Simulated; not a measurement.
Program: an electronic-structure code.

input.yaml

```yaml
crystal:
  periodic: [false, false, false]
  atoms:
    - { symbol: Al, position_ang: [0.033946, -0.022589, 0.129311] }
    - { symbol: Cl, position_ang: [-0.120774, 0.641152, 2.207993] }
    - { symbol: H, position_ang: [1.450266, 0.2138, -0.525039] }
    - { symbol: H, position_ang: [-1.324301, -0.009623, -0.686789] }
    - { symbol: O, position_ang: [0.058837, -2.021545, 0.569547] }
    - { symbol: H, position_ang: [-0.741687, -2.503692, 0.393352] }
    - { symbol: H, position_ang: [0.333313, -2.235903, 1.455925] }
basis:
  gaussian: { orbitals: cc-pVDZ }
hamiltonian:
  xc: hf
neb:
  order_check: false
  images: 2
  f_tol: 0.05
  max_iterations: 8
  climbing: false
  final_atoms:
    - { symbol: Al, position_ang: [-0.10997802, -0.34682656, -0.81635156] }
    - { symbol: Cl, position_ang: [0.81761353, -1.14910127, 3.57286645] }
    - { symbol: H, position_ang: [0.93636001, 0.81294592, -0.64743024] }
    - { symbol: H, position_ang: [-0.90400877, -0.6944568, -2.13644183] }
    - { symbol: O, position_ang: [-0.3964625, -1.31747268, 0.59373133] }
    - { symbol: H, position_ang: [-0.99961425, -2.04632818, 0.6084128] }
    - { symbol: H, position_ang: [0.34568999, -1.19716042, 2.36951304] }
  initial_path: idpp
  optimiser: quickmin
```

Run as:

```bash
$ dft run input.yaml --threads 1 --pin off --max-ram 2048MiB --backend cpu --events-out ev --progress --plain --runs-dir out
```

What happens when this is run?

The program refused the input.

```
Error: YAML parse error: error: line 30 column 14: unknown variant `quickmin`, expected one of quadratic_models, fire, lbfgs
  --> <input>:30:14
   |
28 |     - { symbol: H, position_ang: [0.34568999, -1.19716042, 2.36951304] }
29 |   initial_path: idpp
30 |   optimiser: quickmin
   |              ^ unknown variant `quickmin`, expected one of quadratic_models, fire, lbfgs
```

Timing: the run behind this (7 atoms in its input) lasted 0.02 s of wall time on one thread of Arm Neoverse V1. The host was shared with other jobs. The program was a development build.
